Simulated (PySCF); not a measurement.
An unknown gives this computed stick spectrum. Method: TDDFT PBE0/def2-SVPD, vertical, gas phase, core orbitals frozen in the response (PySCF). Geometries: GFN2-xTB, one conformer each.

| state | E (eV) | f | main configurations (H = HOMO, L = LUMO) |
| --- | --- | --- | --- |
| S1 | 5.52 | 0.0010 | H→L (92%) |
| S2 | 6.24 | 0.022 | H→L+1 (93%) |
| S3 | 6.78 | 0.0099 | H→L+2 (67%), H→L+3 (30%) |
| S4 | 6.90 | 0.020 | H→L+3 (64%), H→L+2 (28%) |
| S5 | 7.34 | 0.0073 | H→L+4 (77%) |
| S6 | 7.54 | 0.022 | H→L+5 (81%), H→L+4 (11%) |

Orbital energies (eV): HOMO-3 -9.77, HOMO-2 -9.68, HOMO-1 -8.87, HOMO -6.78, LUMO 0.42, LUMO+1 0.57, LUMO+2 1.20.

Problem. Which candidate is it? All have the formula C4H7FS.
A. `C/C=C(\F)SC`
B. `CC[C@@H]1S[C@H]1F`
C. `F[C@@H]1CCCS1`

Solution. C. Its S1, at 5.52 eV, is the highest among the candidates; the nearest of the others has S1 at 5.10 eV. S1 is HOMO→LUMO (92%). Löwdin shares by element: HOMO sulfur 70%, carbon 18% or more; LUMO sulfur 60%, carbon 19% or more, hydrogen 4% or more (atoms not listed hold the other 17%). At the same level the other candidates give, for their lowest levels:
- `CC[C@@H]1S[C@H]1F`: 5.10 eV (f 0.000); 6.51 eV (f 0.007); 6.80 eV (f 0.044); 6.86 eV (f 0.024); 7.34 eV (f 0.023); T1 4.64 eV; HOMO -7.01, LUMO -0.13 eV
- `C/C=C(\F)SC`: 4.85 eV (f 0.002); 5.61 eV (f 0.005); 5.85 eV (f 0.309); 6.11 eV (f 0.007); 6.56 eV (f 0.002); T1 3.95 eV; HOMO -6.08, LUMO 0.17 eV
Triplets come from the Tamm–Dancoff approximation.

Without π bonds the low states may be Rydberg-like; a valence basis with one diffuse set may place them up to an eV too high.

Timing: 3 timed runs behind this (TDDFT PBE0/def2-SVPD; inputs of 13 atoms) took 12 to 41 s of wall time each, on one thread of AMD EPYC 9R14 or Intel Xeon Platinum 8259CL (where recorded). Some hosts were shared with other jobs, which can slow a run.
